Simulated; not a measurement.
Elastic constant C44 (GPa) of 37 elemental metals, computed with PBE (plane waves, PAW) and with PBEsol (PAW). The set holds measured phases with no doubt noted on the run or the magnetic state but for the caveats below. 6 more of the class have both values but aren't in it, for one of these reasons: built or high-temperature cells, doubts on the run or the magnetic state, unlike cells, values of zero, layered or molecular crystals. Solids without a value at one level (not run, failed, or a magnetic order lost), or held back for tests, aren't counted.

Every twentieth of the way through the set, in order of the shift (worked out from unrounded values):

| solid | PBE | PBEsol | shift (%) |
|---|---|---|---|
| hcp Zr | 26.6 | 22.2 | -16.6 |
| hcp Hf | 53.8 | 52.4 | -2.6 |
| bcc Li | 11.6 | 11.6 | 0.0 |
| hcp Be | 168 | 170 | +1.1 |
| hcp Y | 25.4 | 26.4 | +4.2 |
| bcc K | 2.77 | 2.93 | +5.8 |
| hcp Re | 161 | 174 | +7.9 |
| bcc Ba | 10.4 | 11.3 | +8.1 |
| bcc Cs | 1.37 | 1.48 | +8.4 |
| hcp Tc | 137 | 149 | +8.8 |
| fcc Ir | 256 | 283 | +10.7 |
| double-hcp La | 14.8 | 16.5 | +11.4 |
| hcp Co | 98.3 | 111 | +13.4 |
| fcc Rh | 185 | 211 | +14.3 |
| fcc Cu | 80.6 | 95.9 | +19.0 |
| fcc Pb | 16.6 | 20.2 | +21 |
| fcc Pd | 60.7 | 74.3 | +22 |
| fcc Sr | 9.95 | 12.4 | +25 |
| bcc Fe | 106 | 134 | +26 |
| fcc Ag | 42.2 | 55.8 | +32 |
| hcp Cd | 8.52 | 15.9 | +87 |

The shift from PBE to PBEsol has a median of +10.7 %, and eight in ten lie between -0.9 % and +28 %; PBEsol is the larger in 32 of 37. Each level is at its own cell, so the shift holds the change of volume too.

The program's runs of these crystals have no spin polarisation, but for bcc Fe, hcp Co, fcc Ni.

Density-functional runs with spin start from parallel moments for bcc Fe, parallel moments for hcp Co, parallel moments for fcc Ni.

Spin–orbit coupling is left out, also for the solids with elements from indium on (fcc Pt, hcp Os, bcc Ba, white tin (β-Sn), double-hcp La, hcp Tl, fcc Ir, hcp Re, bcc Cs, hcp Hf and 3 more); its size isn't shown.

Each level is taken at its own relaxed cell. The program's density-functional and Hartree–Fock values are scalar-relativistic unless marked +SOC, with PAW data made under PBE.
